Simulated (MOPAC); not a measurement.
# Si2H5O (SMILES [SiH2]O[SiH3]) at PM6-D3H4

Aim: the adiabatic ionisation energy of Si2H5O at PM6-D3H4, from 2 runs. 

The results are computed with MOPAC 23.2.5.

9 further runs of the same task are left out: 9 set aside as unsound or not needed.

## (1) The system as given

The species is Si2H5O (8 atoms), meant as a doublet with charge 0. As SMILES, `[SiH2]O[SiH3]`. All atoms were displaced at random from a relaxed shape. The run starts from this shape.

Bond lengths: Si1–O2 1.644 Å, O2–Si3 1.630 Å, Si1–H4 1.498 Å, Si1–H5 1.468 Å, Si3–H6 1.491 Å, Si3–H7 1.492 Å, Si3–H8 1.496 Å. Angles: Si1–O2–Si3 146.4°, O2–Si1–H4 107.5°, O2–Si1–H5 111.2°, O2–Si3–H6 108.9°, O2–Si3–H7 110.5°, O2–Si3–H8 109.8°, H4–Si1–H5 111.3°, H6–Si3–H7 109.0°, H6–Si3–H8 109.8°, H7–Si3–H8 108.8°.

## (2) A geometry optimisation at PM6-D3H4

run.mop

```
PRECISE GRADIENTS DISP CYCLES=300 GNORM=0.05 PM6-D3H4 THREADS=1 AUX(PRECISION=6)
H5OSi2 optimise

Si    -1.267502     0.948893    -0.875626
O     -0.358045    -0.281172    -0.273965
Si     0.755168    -0.732729     0.827334
H     -1.906682     0.459255    -2.138467
H     -0.449502     2.143295    -1.120337
H      1.298735    -2.067429     0.445368
H      0.139738    -0.830043     2.183060
H      1.862041     0.272971     0.871217
```

Command:

```bash
$ mopac run.mop
```

run.out:

```text
MOPAC v23.2.5
PM6-D3H4 CALCULATION RESULTS
[...]
 *  GNORM      - EXIT WHEN GRADIENT NORM DROPS BELOW 0.050
[...]
           Empirical Formula: H5 O Si2  =     8 atoms
      MOLECULAR POINT GROUP   :   C1
[...]
 CYCLE:     1 TIME:   0.012 TIME LEFT:  2.00D  GRAD.:    67.790 HEAT: -50.86221
[...]
 CYCLE:    38 TIME:   0.004 TIME LEFT:  2.00D  GRAD.:     0.037 HEAT: -56.29599
[...]
     SCF FIELD WAS ACHIEVED
[...]
                              SUM =        -56.29599 KCAL/MOL = FINAL HEAT OF FORMATION
          TOTAL ENERGY            =       -505.93519 EV
          ELECTRONIC ENERGY       =      -1234.28166 EV
          CORE-CORE REPULSION     =        728.34647 EV
          COSMO AREA              =        130.62 SQUARE ANGSTROMS
          COSMO VOLUME            =        122.63 CUBIC ANGSTROMS
          GRADIENT NORM           =          0.03671          =       0.01298 PER ATOM
          IONIZATION POTENTIAL    =          7.034699 EV
          ALPHA SOMO LUMO (EV)    =         -7.035 -0.325
          BETA  SOMO LUMO (EV)    =        -11.057 -0.869
          NO. OF ALPHA ELECTRONS  =         10
          NO. OF BETA  ELECTRONS  =          9
          MOLECULAR WEIGHT        =         77.2099         POINT GROUP:  C1
[...]
                             CARTESIAN COORDINATES
   1   Si       -1.330677229     0.944721536    -0.983146650
   2    O       -0.236215781     0.053026058    -0.095473164
   3   Si        0.797131979    -0.824900511     0.874015194
   4    H       -1.930191095     0.149567574    -2.065911732
   5    H       -0.736891199     2.194435705    -1.482874225
   6    H        1.157713156    -2.046800265     0.147035134
   7    H        0.098125886    -1.142959332     2.123480107
   8    H        1.982148259     0.000859261     1.129118495
           Empirical Formula: H5 O Si2  =     8 atoms
      MOLECULAR POINT GROUP   :   C1
[...]
              NET ATOMIC CHARGES AND DIPOLE CONTRIBUTIONS
  ATOM NO.   TYPE          CHARGE      No. of ELECS.   s-Pop       p-Pop       d-Pop
    1         Si           0.269138        3.7309     1.33785     1.69794     0.69508
    2          O          -0.561219        6.5612     1.60450     4.95672
    3         Si           0.326629        3.6734     1.16604     1.68074     0.82659
    4          H           0.006302        0.9937     0.99370
    5          H           0.006292        0.9937     0.99371
    6          H          -0.016279        1.0163     1.01628
    7          H          -0.014947        1.0149     1.01495
    8          H          -0.015915        1.0159     1.01592
 DIPOLE           X         Y         Z       TOTAL
 POINT-CHG.    -0.163     0.097     0.000     0.189
 HYBRID         0.339    -0.104    -0.336     0.489
 SUM            0.177    -0.007    -0.336     0.379
[...]
                    (S**2)  =    0.751120
[...]
 * JOB ENDED NORMALLY *
[...]
```

It took 0.26 s on 1 thread of AMD EPYC 7R13 (Zen 3), shared host.

The path in brief:

```csv
step,energy from the first frame kept (eV),largest force (eV/Å)
0,0.0000,2.3265
2,-0.1063,0.8031
4,-0.1423,0.2289
6,-0.1570,0.1859
8,-0.1793,0.1739
10,-0.1935,0.1655
12,-0.2081,0.2155
14,-0.2187,0.2070
16,-0.2295,0.0989
18,-0.2321,0.0749
20,-0.2336,0.0555
22,-0.2346,0.0442
24,-0.2349,0.0154
26,-0.2350,0.0197
28,-0.2353,0.0324
30,-0.2356,0.0209
32,-0.2356,0.0044
34,-0.2356,0.0026
36,-0.2356,0.0013
37,-0.2356,0.0009
```

After the run. Bond lengths: Si1–O2 1.668 Å, O2–Si3 1.667 Å, Si1–H4 1.471 Å, Si1–H5 1.471 Å, Si3–H6 1.467 Å, Si3–H7 1.467 Å, Si3–H8 1.467 Å. Angles: Si1–O2–Si3 176.5°, O2–Si1–H4 111.7°, O2–Si1–H5 111.7°, O2–Si3–H6 107.6°, O2–Si3–H7 108.3°, O2–Si3–H8 107.8°, H4–Si1–H5 111.9°, H6–Si3–H7 111.0°, H6–Si3–H8 110.9°, H7–Si3–H8 111.0°.

## (3) The singlet cation: a structure relaxation at PM6-D3H4

mol.mop

```
GNORM=0.05 CYCLES=300 DISP CHARGE=1 PM6-D3H4 AUX(PRECISION=6) T=10M THREADS=1


Si    -1.330677 +1     0.944722 +1    -0.983147 +1
O     -0.236216 +1     0.053026 +1    -0.095473 +1
Si     0.797132 +1    -0.824901 +1     0.874015 +1
H     -1.930191 +1     0.149568 +1    -2.065912 +1
H     -0.736891 +1     2.194436 +1    -1.482874 +1
H      1.157713 +1    -2.046800 +1     0.147035 +1
H      0.098126 +1    -1.142959 +1     2.123480 +1
H      1.982148 +1     0.000859 +1     1.129118 +1
```

Command:

```bash
$ mopac mol.mop
```

mol.out:

```text
MOPAC v23.2.5
PM6-D3H4 CALCULATION RESULTS
[...]
 *  GNORM      - EXIT WHEN GRADIENT NORM DROPS BELOW 0.050
[...]
           Empirical Formula: H5 O Si2  =     8 atoms
      MOLECULAR POINT GROUP   :   C1
[...]
 CYCLE:     1 TIME:   0.012 TIME LEFT: 10.00M  GRAD.:   112.703 HEAT:  101.8211
[...]
 CYCLE:    40 TIME:   0.000 TIME LEFT: 10.00M  GRAD.:     0.050 HEAT:  88.60933
[...]
     SCF FIELD WAS ACHIEVED
[...]
                              SUM =         88.60933 KCAL/MOL = FINAL HEAT OF FORMATION
          TOTAL ENERGY            =       -499.64580 EV
          ELECTRONIC ENERGY       =      -1227.69467 EV
          CORE-CORE REPULSION     =        728.04887 EV
          COSMO AREA              =        130.96 SQUARE ANGSTROMS
          COSMO VOLUME            =        122.92 CUBIC ANGSTROMS
          GRADIENT NORM           =          0.04957          =       0.01753 PER ATOM
          IONIZATION POTENTIAL    =         14.908109 EV
          HOMO LUMO ENERGIES (EV) =        -14.908 -5.653
          NO. OF FILLED LEVELS    =          9
          MOLECULAR WEIGHT        =         77.2099         POINT GROUP:  C1
[...]
                             CARTESIAN COORDINATES
   1   Si       -1.212687443     0.907723043    -1.095376084
   2    O       -0.251057639     0.076056342    -0.144630964
   3   Si        0.816496912    -0.847322511     0.913183307
   4    H       -2.220008632     0.156699741    -1.799543233
   5    H       -0.977909542     2.327537034    -1.155508169
   6    H        1.107280491    -2.069676135     0.153707657
   7    H        0.016449329    -1.065170281     2.124820305
   8    H        1.979163674     0.027622439     1.108897202
           Empirical Formula: H5 O Si2  =     8 atoms
      MOLECULAR POINT GROUP   :   C1
[...]
              NET ATOMIC CHARGES AND DIPOLE CONTRIBUTIONS
  ATOM NO.   TYPE          CHARGE      No. of ELECS.   s-Pop       p-Pop       d-Pop
    1         Si           1.064748        2.9353     1.11408     1.15118     0.67000
    2          O          -0.558159        6.5582     1.61213     4.94603
    3         Si           0.533659        3.4663     1.18290     1.64432     0.63912
    4          H           0.009951        0.9900     0.99005
    5          H           0.009975        0.9900     0.99003
    6          H          -0.019893        1.0199     1.01989
    7          H          -0.021036        1.0210     1.02104
    8          H          -0.019246        1.0192     1.01925
 DIPOLE           X         Y         Z       TOTAL
 POINT-CHG.    -2.931     2.546    -2.912     4.853
 HYBRID        -0.249     0.207    -0.238     0.402
 SUM           -3.180     2.754    -3.149     5.255
[...]
 * JOB ENDED NORMALLY *
[...]
```

It took 0.2 s on 1 thread of AMD EPYC 7R13 (Zen 3), shared host.

The path in brief:

```csv
step,energy from the first frame kept (eV),largest force (eV/Å)
0,0.0000,3.3044
2,-0.2737,2.7284
4,-0.4651,0.7412
6,-0.5167,0.3784
8,-0.5389,0.1977
10,-0.5546,0.1615
12,-0.5629,0.0884
14,-0.5646,0.0660
16,-0.5669,0.0866
18,-0.5693,0.0864
20,-0.5719,0.0476
22,-0.5723,0.0289
24,-0.5726,0.0208
26,-0.5728,0.0079
28,-0.5728,0.0112
30,-0.5729,0.0135
32,-0.5729,0.0041
34,-0.5729,0.0039
36,-0.5729,0.0034
38,-0.5729,0.0012
39,-0.5729,0.0009
```

After the run. Bond lengths: Si1–O2 1.588 Å, O2–Si3 1.764 Å, Si1–H4 1.440 Å, Si1–H5 1.440 Å, Si3–H6 1.468 Å, Si3–H7 1.468 Å, Si3–H8 1.468 Å. Angles: Si1–O2–Si3 179.9°, O2–Si1–H4 116.3°, O2–Si1–H5 116.3°, O2–Si3–H6 104.2°, O2–Si3–H7 104.1°, O2–Si3–H8 104.3°, H4–Si1–H5 127.4°, H6–Si3–H7 114.3°, H6–Si3–H8 114.1°, H7–Si3–H8 114.2°.

## (4) Outcome

Level: PM6-D3H4.

| quantity | value |
| --- | --- |
| run 1, PM6-D3H4: total energy at the end | -18.59278 Eh |
| run 1, PM6-D3H4: dipole moment | 0.38 D |
| run 1, PM6-D3H4: HOMO energy (over α and β) | -7.04 eV |
| run 1, PM6-D3H4: LUMO energy (over α and β) | -0.87 eV |
| run 1, PM6-D3H4: dispersion energy | -2.06 kJ/mol |
| run 1, PM6-D3H4: heat of formation | -56.3 kcal/mol |
| run 1, PM6-D3H4: ⟨S²⟩ | 0.751 |
| singlet cation: total energy at the end | -18.36164 Eh |
| singlet cation: HOMO energy | -14.91 eV |
| singlet cation: LUMO energy | -5.65 eV |
| singlet cation: HOMO–LUMO gap | 9.25 eV |
| singlet cation: dispersion energy | -2.14 kJ/mol |
| singlet cation: heat of formation | 88.6 kcal/mol |
| adiabatic ionisation energy (to the singlet cation, no zero-point term) | 6.284 eV |

**Reading.** The adiabatic ionisation energy (to the singlet cation, no zero-point term) is 6.28 eV (606 kJ/mol). The optimisation (run 1, PM6-D3H4) took 37 steps and changed the energy by -0.236 eV. The optimisation (singlet cation) took 39 steps and changed the energy by -0.573 eV.
